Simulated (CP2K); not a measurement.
# C4H8O (SMILES C=COCC) at AM1, part 2 of 2

CP2K 2026.2. Earlier steps stand in the parts before.

## Step 3: The triplet

Input file mol.inp:

```
&GLOBAL
    PROJECT_NAME mol
    RUN_TYPE ENERGY
    PRINT_LEVEL MEDIUM
&END GLOBAL

&FORCE_EVAL
    METHOD QS
    &DFT
        CHARGE 0
        MULTIPLICITY 3
        SPIN_POLARIZED T
        &QS
            METHOD AM1
            EPS_DEFAULT 1.0E-10
            &SE
                &COULOMB
                    CUTOFF [angstrom] 50
                    RC_RANGE [angstrom] 0
                &END COULOMB
                &EXCHANGE
                    CUTOFF [angstrom] 50
                    RC_RANGE [angstrom] 0
                &END EXCHANGE
            &END SE
        &END QS
        ! cluster boundary conditions
        &POISSON
            PERIODIC NONE
            POISSON_SOLVER ANALYTIC
        &END POISSON
        ! SCF settings
        &SCF
            SCF_GUESS ATOMIC
            EPS_SCF 1.0E-06
            MAX_SCF 40
            &OT ON
                MINIMIZER DIIS
                PRECONDITIONER FULL_SINGLE_INVERSE
            &END OT
            &OUTER_SCF
                EPS_SCF 1.0E-06
                MAX_SCF 8
            &END OUTER_SCF
        &END SCF
        ! extra output
        &PRINT
            &MOMENTS
                PERIODIC F
                REFERENCE COM
                MAX_MOMENT 1
            &END MOMENTS
            &MO_CUBES
                NLUMO 1
                NHOMO -1
                WRITE_CUBE F
            &END MO_CUBES
            &HIRSHFELD OFF
            &END HIRSHFELD
        &END PRINT
    &END DFT
    ! atoms, cell and kinds
    &SUBSYS
        ! box in angstrom
        &CELL
            ABC [angstrom] 20.5 19.3 20.8
            PERIODIC NONE
        &END CELL
        &COORD
            C     -1.483900    -0.016700     1.648800
            C     -0.811000    -1.000500     1.057900
            O      0.079700    -0.912700     0.056400
            C      0.349000     0.382600    -0.445700
            C      1.365300     0.257100    -1.549500
            H     -2.168100    -0.264800     2.447900
            H     -1.385600     1.024600     1.375300
            H     -0.934800    -2.035500     1.359300
            H     -0.583600     0.829500    -0.813200
            H      0.723000     1.016100     0.368600
            H      2.290500    -0.184700    -1.175100
            H      0.984800    -0.372200    -2.356100
            H      1.595100     1.242500    -1.959900
        &END COORD
        &TOPOLOGY
            &CENTER_COORDINATES
            &END CENTER_COORDINATES
        &END TOPOLOGY
    &END SUBSYS
&END FORCE_EVAL
```

Run with:

```bash
$ OMP_NUM_THREADS=1 cp2k.psmp mol.inp > mol.out
```

The program printed:

```text
CP2K| version string:                                       CP2K version 2026.2
 CP2K| Input file name                                                   mol.inp

 GLOBAL| Basis set file name                                           BASIS_SET
 GLOBAL| Potential file name                                           POTENTIAL
 GLOBAL| Coordinate file name                                      __STD_INPUT__
 GLOBAL| Method name                                                        CP2K
 GLOBAL| Project name                                                        mol
 GLOBAL| Run type                                                         ENERGY
 GLOBAL| FFT library                                                       FFTW3
 GLOBAL| Diagonalization library                                       ScaLAPACK
 GLOBAL| Global print level                                               MEDIUM
 GLOBAL| Total number of message passing processes                             1
 GLOBAL| Number of threads for this process                                    1
 GLOBAL| CPU model name                                                  UNKNOWN

 CELL| Volume [angstrom^3]:                                          8229.520000
 CELL| Vector a [angstrom]:      20.500     0.000     0.000   |a| =    20.500000
 CELL| Vector b [angstrom]:       0.000    19.300     0.000   |b| =    19.300000
 CELL| Vector c [angstrom]:       0.000     0.000    20.800   |c| =    20.800000
 CELL| Angle (b,c), alpha [degree]:                                    90.000000
 CELL| Angle (a,c), beta  [degree]:                                    90.000000
 CELL| Angle (a,b), gamma [degree]:                                    90.000000
 CELL| Numerically orthorhombic:                                             YES
 CELL| Periodicity                                                          NONE

 GENERATE|  Preliminary Number of Bonds generated:                             0
 GENERATE|  Achieved consistency in connectivity generation.

                                   2008 - 2015

 SEMIEMPIRICAL|                             Coulomb Integral cutoff/taper values
 SEMIEMPIRICAL| Cutoff [a.u.]                                             94.486
 SEMIEMPIRICAL| Taper  [a.u.]                                             94.486
 SEMIEMPIRICAL| Range  [a.u.]                                              0.000

 SEMIEMPIRICAL|                            Exchange Integral cutoff/taper values
 SEMIEMPIRICAL| Cutoff [a.u.]                                             94.486
 SEMIEMPIRICAL| Taper  [a.u.]                                             94.486
 SEMIEMPIRICAL| Range  [a.u.]                                              0.000

 ATOMIC KIND INFORMATION

  1. Atomic kind: C                                     Number of atoms:       4

     Orbital Basis Set                                             Carbon_STO-6G

       Number of orbital shell sets:                                           2
       Number of orbital shells:                                               2
       Number of primitive Cartesian functions:                               12
       Number of Cartesian basis functions:                                    4
       Number of spherical basis functions:                                    4
       Norm type:                                                              2

     AE Potential information for                                         Carbon
       Gaussian exponent of the core charge distribution:               3.373250
       Electronic configuration (s p d ...):                       2   2   0   0

  2. Atomic kind: O                                     Number of atoms:       1

     Orbital Basis Set                                             Oxygen_STO-6G

       Number of orbital shell sets:                                           2
       Number of orbital shells:                                               2
       Number of primitive Cartesian functions:                               12
       Number of Cartesian basis functions:                                    4
       Number of spherical basis functions:                                    4
       Norm type:                                                              2

     AE Potential information for                                         Oxygen
       Gaussian exponent of the core charge distribution:               3.753049
       Electronic configuration (s p d ...):                       2   4   0   0

  3. Atomic kind: H                                     Number of atoms:       8

     Orbital Basis Set                                           Hydrogen_STO-6G

       Number of orbital shell sets:                                           1
       Number of orbital shells:                                               1
       Number of primitive Cartesian functions:                                6
       Number of Cartesian basis functions:                                    1
       Number of spherical basis functions:                                    1
       Norm type:                                                              2

     AE Potential information for                                       Hydrogen
       Gaussian exponent of the core charge distribution:              12.500000
       Electronic configuration (s p d ...):                       1   0   0   0

 MOLECULE KIND INFORMATION

 All atoms are their own molecule, skipping detailed information

 TOTAL NUMBERS AND MAXIMUM NUMBERS

[... 82 lines left out ...]
  Step     Update method      Time    Convergence         Total energy    Change
[... 14 lines left out ...]
  Total energy [eV]:                                         -936.78252108765639
[... 1 line left out ...]
  Atomic reference energy [eV]:                               940.83365026569800
  Heat of formation [kcal/mol]:                                93.42126558518186

  outer SCF iter =    1 RMS gradient =   0.32E-02 energy =        -34.4261256989

  ----------------------------------- OT ---------------------------------------
  Minimizer      : DIIS                : direct inversion
                                         in the iterative subspace
                                         using   7 DIIS vectors
                                         safer DIIS on
  Preconditioner : FULL_SINGLE_INVERSE : inversion of
                                         H + eS - 2*(Sc)(c^T*H*c+const)(Sc)^T
  Precond_solver : DEFAULT
  stepsize       :    0.08000000                  energy_gap     :    0.08000000
  eps_taylor     :   0.10000E-15                  max_taylor     :             4
  ----------------------------------- OT ---------------------------------------

  Step     Update method      Time    Convergence         Total energy    Change
  ------------------------------------------------------------------------------
     1 OT DIIS     0.80E-01    0.0     0.00896780       -34.4268070498 -6.81E-04
     2 OT DIIS     0.80E-01    0.0     0.00837389       -34.4320190113 -5.21E-03
     3 OT DIIS     0.80E-01    0.0     0.00685008       -34.4512468333 -1.92E-02
[... 36 lines of this table left out ...]
    40 OT DIIS     0.80E-01    0.0     0.00138779       -34.5397756911 -2.19E-02

  Leaving inner SCF loop after reaching    40 steps.

  Core-core repulsion energy [eV]:                           2356.63974682948901
  Core Hamiltonian energy [eV]:                             -1469.88812497474146
  Two-electron integral energy [eV]:                        -3653.25343301119256
  Electronic energy [eV]:                                   -3296.51484148033796

  Total energy [eV]:                                         -939.87509465084872

  Atomic reference energy [eV]:                               940.83365026569800
  Heat of formation [kcal/mol]:                                22.10481935712920

  outer SCF iter =    2 RMS gradient =   0.14E-02 energy =        -34.5397756911

  ----------------------------------- OT ---------------------------------------
  Minimizer      : DIIS                : direct inversion
                                         in the iterative subspace
                                         using   7 DIIS vectors
                                         safer DIIS on
  Preconditioner : FULL_SINGLE_INVERSE : inversion of
                                         H + eS - 2*(Sc)(c^T*H*c+const)(Sc)^T
  Precond_solver : DEFAULT
  stepsize       :    0.08000000                  energy_gap     :    0.08000000
  eps_taylor     :   0.10000E-15                  max_taylor     :             4
  ----------------------------------- OT ---------------------------------------

  Step     Update method      Time    Convergence         Total energy    Change
  ------------------------------------------------------------------------------
     1 OT DIIS     0.80E-01    0.0     0.00175015       -34.5396964976  7.92E-05
     2 OT DIIS     0.80E-01    0.0     0.00160192       -34.5398934048 -1.97E-04
     3 OT DIIS     0.80E-01    0.0     0.00091433       -34.5408198461 -9.26E-04
[... 21 lines of this table left out ...]
    25 OT DIIS     0.80E-01    0.0     0.00000091       -34.5413797261 -8.44E-10

  *** SCF run converged in    25 steps ***

  Core-core repulsion energy [eV]:                           2356.63974682948901
  Core Hamiltonian energy [eV]:                             -1470.57436094586524
  Two-electron integral energy [eV]:                        -3651.96825709231280
  Electronic energy [eV]:                                   -3296.55848949202164

  Total energy [eV]:                                         -939.91874266253228

  Atomic reference energy [eV]:                               940.83365026569800
  Heat of formation [kcal/mol]:                                21.09827221618331

  outer SCF iter =    3 RMS gradient =   0.91E-06 energy =        -34.5413797261
  outer SCF loop converged in   3 iterations or  105 steps

 POPULATION ANALYSIS

 # Atom  Element  Kind  Atomic population (alpha,beta)   Net charge  Spin moment
      1     C        1           2.666444     1.559419    -0.225863     1.107025
      2     C        1           2.543044     1.655186    -0.198231     0.887858
      4     C        1           2.009851     2.021532    -0.031383    -0.011681
[... 9 lines of this table left out ...]
     13     H        3           0.458097     0.458677     0.083226    -0.000580
 # Total charge and spin        16.000000    14.000000    -0.000000

 SE_DIPOLE| Dipole type                                             non-periodic
 SE_DIPOLE| Moment [a.u.]          -0.01293484      -0.53522875       0.09703724
 SE_DIPOLE| Moment [Debye]         -0.03287708      -1.36041566       0.24664405
 SE_DIPOLE| Derivative [a.u.]       0.00000000       0.00000000       0.00000000

 *** WARNING in qs_scf_post_se.F:140 :: Printing of MO cube files not ***
 *** implemented for Semi-Empirical method.                           ***

 ENERGY| Total FORCE_EVAL ( QS ) energy [hartree]            -34.541379726120354

 MEMORY| Estimated peak process memory [MiB]                                 139

 -------------------------------------------------------------------------------
 ----                             MULTIGRID INFO                            ----
 -------------------------------------------------------------------------------
 total grid count     :           930              cutoff [a.u.]            1.00

 -------------------------------------------------------------------------------
 -                                                                             -
 -                                T I M I N G                                  -
 -                                                                             -
 -------------------------------------------------------------------------------
 SUBROUTINE                       CALLS  ASD         SELF TIME        TOTAL TIME
                                MAXIMUM       AVERAGE  MAXIMUM  AVERAGE  MAXIMUM
 CP2K                                 1  1.0    0.003    0.003    1.641    1.641
 qs_energies                          1  2.0    0.000    0.000    1.623    1.623
 scf_env_do_scf                       1  3.0    0.000    0.000    1.619    1.619
 scf_env_do_scf_inner_loop          105  4.0    0.011    0.011    1.584    1.584
 qs_scf_new_mos                     105  5.0    0.001    0.001    1.434    1.434
 qs_scf_loop_do_ot                  105  6.0    0.001    0.001    1.433    1.433
 ot_scf_mini                        105  7.0    0.001    0.001    1.361    1.361
 dbcsr_multiply_generic            4397 10.2    0.075    0.075    1.228    1.228
 ot_mini                            105  8.0    0.001    0.001    0.943    0.943
 qs_ot_get_derivative               210  9.0    0.001    0.001    0.778    0.778
 make_m2s                          8794 11.2    0.035    0.035    0.507    0.507
 qs_ot_get_derivative_diag          142 10.0    0.002    0.002    0.403    0.403
 multiply_cannon                   4397 11.2    0.213    0.213    0.352    0.352
 qs_ot_get_p                        216  7.9    0.001    0.001    0.299    0.299
 make_images                       8794 12.2    0.098    0.098    0.274    0.274
 -------------------------------------------------------------------------------

 -------------------------------------------------------------------------------
```

It took 1.9 s on 1 thread of Arm Neoverse V1, shared host.

## Step 4: Outcome

This closing draws on all 2 parts.

Level: AM1.

```
                                        quantity           value
                           singlet: total energy    -34.62334 Eh
                          singlet: dipole moment          0.84 D
                      singlet: heat of formation  -30.3 kcal/mol
                           triplet: total energy    -34.54138 Eh
                          triplet: dipole moment          1.38 D
                      triplet: heat of formation   21.1 kcal/mol
vertical energy of the triplet above the singlet        2.230 eV
```

At this shape the triplet lies 2.23 eV (51 kcal/mol) above the singlet.
